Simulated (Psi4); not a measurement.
Someone meant to run CCSD/STO-3G in Psi4 on C$_{3}$H$_{6}$Cl, charge -1, singlet, at the geometry of the source list (a gas-phase anion, which may not be bound at this level).

Input for Psi4:
```
memory 2 GB

molecule {
-1 1
C     0.04979000   -0.68414400    0.00000000
C     1.52274800   -0.28696800    0.00000000
C    -0.84283900    0.54112100    0.00000000
H    -0.17910800   -1.29391700    0.87920100
H    -0.17910800   -1.29391700   -0.87920100
Cl   -2.57564900    0.09794300    0.00000000
H     1.77204300    0.30590400   -0.88473000
H     1.77204300    0.30590400    0.88473000
H    -0.66995800    1.15403600    0.88646000
H    -0.66995800    1.15403600   -0.88646000
}

set {
  basis sto-3g
  frozen_core df
}

energy('ccsd')
print_variables()
```

The log (banner, timings and long lists left out):

```
Error: option FROZEN_CORE is not contained in the list of available options.

Error: option FROZEN_CORE is not contained in the list of available options.

Did you mean?

Did you mean?

Traceback (most recent call last):
  File "psi4", line 375, in <module>
  File "<string>", line 30, in <module>

RuntimeError:
Fatal Error: FROZEN_CORE is not a valid option.
The most recent 5 function calls were:

psi::PsiException::PsiException(std::__cxx11::basic_string<char, std::char_traits<char>, std::allocator<char> >, char const*, int)

Printing out the relevant lines from the Psithon --> Python processed input file:
    H    -0.66995800    1.15403600    0.88646000
    H    -0.66995800    1.15403600   -0.88646000
    """)
    core.IO.set_default_namespace("")
    core.set_global_option("BASIS", "sto-3g")
--> core.set_global_option("FROZEN_CORE", "df")
    energy('ccsd')
    print_variables()

!----------------------------------------------------------------------------------!
!                                                                                  !
! Fatal Error: FROZEN_CORE is not a valid option.                                  !
! The most recent 5 function calls were:                                           !
! psi::PsiException::PsiException(std::__cxx11::basic_string<char,                 !
!     std::char_traits<char>, std::allocator<char> >, char const*, int)            !
!                                                                                  !
!----------------------------------------------------------------------------------!
```

Question: What went wrong, and how is it mended?

Answer: An option was typed that Psi4 doesn't have. The program stops before any SCF cycle: `Fatal Error: FROZEN_CORE is not a valid option.`. Mend: drop it, or use the name from the manual with a value that fits.
```diff
   basis sto-3g
-  frozen_core df
 }
```
The mended run converges to -570.22798 Eh.
